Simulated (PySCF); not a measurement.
Input file for PySCF: R-HF/STO-3G on AlH3 (SMILES [AlH3]), a point of a bond scan (R = 2.765 Å).

```python
from pyscf import gto, scf, dft, mp
from pyscf.data.elements import chemcore

mol = gto.M(
    atom='''
    Al    0.00000000    0.00000000   -0.00000000
    H     2.75335991   -0.25576407   -0.00275844
    H    -0.91324451   -1.28948502    0.00099481
    H    -0.66010401    1.43563592    0.00058143
    ''',
    basis='sto-3g',
    charge=0, spin=0, verbose=3, max_memory=1800)
mf = scf.RHF(mol)
mf.conv_tol = 1e-8
mf.max_cycle = 100
mf.kernel()
if not mf.converged:
    mf = mf.newton().run(mf.mo_coeff, mf.mo_occ)
```

Output:

```
converged SCF energy = -240.475304397328
```

Self-consistency was reached.

Cost: around 0.10 core-seconds (rough).
